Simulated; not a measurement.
Input file:

```yaml
crystal:
  periodic: [false, false, false]
  atoms:
    - {symbol: Ge, position_ang: [0.129459, 0.000000, 0.250650]}
    - {symbol: B, position_ang: [-0.846007, 0.000000, -1.452608]}
    - {symbol: H, position_ang: [-0.255677, 0.000000, -2.483383]}
basis:
  gaussian: {orbitals: cc-pVDZ}
magnetization: {spin_polarized: false}
correlation: {method: mp2, electrons: all}
accuracy: high
```

```sh
$ dft run in.yaml --threads 1 --pin off --events-out ev --progress --plain --max-ram 2393MiB
```

The program prints:

```
924 factors; integrals over basis functions are off by at most 4.5e-9 eV
mean field evaluation 1: about -57155.1590 eV, gradient 1.0e1 eV
mean field evaluation 2: about -57155.1818 eV, gradient 1.0e1 eV
mean field evaluation 4: about -57155.9624 eV, gradient 2.1e0 eV
mean field evaluation 8: about -57156.0417 eV, gradient 1.2e-1 eV
mean field evaluation 16: about -57156.0432 eV, gradient 5.5e-1 eV
mean field evaluation 32: about -57155.1590 eV, gradient 1.0e1 eV
mean field evaluation 64: about -57156.0458 eV, gradient 5.9e-2 eV
mean field -57156.04528315 eV, -2100.4459223968 hartree, gradient 3.8e-8 eV, S^2 0.000000; 8 other end points of the search recorded, 0 dependent functions left out; unrestricted orbitals would lower it
mean field evaluation 96: about -57156.1395 eV, gradient 8.4e0 eV
unrestricted determinant -57157.28131872 eV, -2100.4913458663 hartree, S^2 1.1904
reference -57156.04528315 eV, -2100.4459223968 hartree; 19, 19 occupied and 27, 27 virtual orbitals, 924 factors
second order -4.74101856 eV of doubles, -0.00000000 eV of singles
Total energy: -57160.78630171 eV, -2100.6201516152 hartree
```

Ran on 1 thread of Intel Xeon Platinum 8259CL, shared host: 4.4 s wall, 0.15 GiB peak host memory.
